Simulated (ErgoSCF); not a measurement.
# UCAM-B3LYP/6-311G run of AlClF (SMILES [F][Al][Cl])

Aim: the vertical electron affinity of AlClF at UCAM-B3LYP/6-311G, from 2 runs. 

The results are computed with ErgoSCF 3.8.

## 1. The system as given

The species is AlClF (3 atoms), meant as a doublet with charge 0. SMILES: `[F][Al][Cl]`. Geometry: a GFN2-xTB relaxation, a rough one for these elements and not checked as a minimum.

Bond lengths: F1–Al2 1.664 Å, Al2–Cl3 2.051 Å. Angles: F1–Al2–Cl3 132.1°.

## 2. A single-point energy at UCAM-B3LYP/6-311G

The input, geom.xyz:

```xyz
3

F     -1.102140     1.122520    -0.489250
Al    -0.334980    -0.328550    -0.216760
Cl     1.437120    -0.793970     0.706020
```

The input, ergo.in:

```
set_nthreads("env")
molecule "geom.xyz"
XC.type = "LMG"
tmpdir = "."
scf.use_diagonalization = 1
spin_polarization = 1
basis = "6-311G"
scf.output_mulliken_pop = 1
scf.max_number_of_iterations = 80
run "Camb3lyp"
```

Run with:

```bash
$ ergo ergo.in
```

Log (excerpt; [...] marks lines left out):

```text
[...]
INSC SCF_general constructor, number of basis functions: 55
[...]
INSC Energy   1 =       -578.15032743404
[...]
INDE E_LUMO =         -0.09807781969
[...]
INSC Energy  17 =       -802.55247766241  ( diff     -0.000000000036835 )
[...]
RESC CONVERGED after  17 iterations.
RESC FINAL ENERGY:       -802.55247766241
RESC FINAL <S2> =          0.75172152092
[...]
INSC SCF: dipole_moment_x [atomic units] =      -0.33792616
INSC SCF: dipole_moment_y [atomic units] =      -0.45314995
INSC SCF: dipole_moment_z [atomic units] =      -0.23103914
[...]
```

Wall time 12 s (1 thread of Arm Neoverse V1, shared host).

## 3. The singlet anion, same level

geom.xyz is that of step 2.

The input, ergo.in:

```
# AlClF
set_nthreads("env")
molecule "geom.xyz"
basis = "6-311G"
charge = -1
scf.max_number_of_iterations = 80
tmpdir = "."
XC.type = "LMG"
scf.force_unrestricted = 1
scf.use_diagonalization = 1
scf.output_mulliken_pop = 1
run "Camb3lyp"
```

Run with:

```bash
$ ergo ergo.in
```

Log (excerpt; [...] marks lines left out):

```text
[...]
INSC SCF_general constructor, number of basis functions: 55
[...]
INSC Energy   1 =       -586.55730967505
[...]
INDE E_LUMO =          0.17524648243
[...]
INSC Energy  16 =       -802.61166017600  ( diff     -0.000000000087766 )
[...]
RESC CONVERGED after  16 iterations.
RESC FINAL ENERGY:       -802.61166017600
RESC FINAL <S2> =          0.00000000000
[...]
INSC SCF: dipole_moment_x [atomic units] =       0.22780686
INSC SCF: dipole_moment_y [atomic units] =       0.95946520
INSC SCF: dipole_moment_z [atomic units] =       0.22221904
[...]
```

Run time: 9 s. Hardware: 1 thread of Arm Neoverse V1, shared host.

## 4. Summary of results

Level: UCAM-B3LYP/6-311G.

| quantity | value |
| --- | --- |
| doublet AlClF: total energy | -802.55248 Eh |
| doublet AlClF: dipole moment | 1.55 D |
| doublet AlClF: ⟨S²⟩ | 0.752 |
| singlet anion: total energy | -802.61166 Eh |
| vertical electron affinity (to the singlet anion) | 1.610 eV |

What this shows: At fixed nuclei the extra electron is bound by 1.61 eV (155 kJ/mol). Mulliken charges (doublet AlClF) run from -0.56 on F1 to +0.98 on Al2.
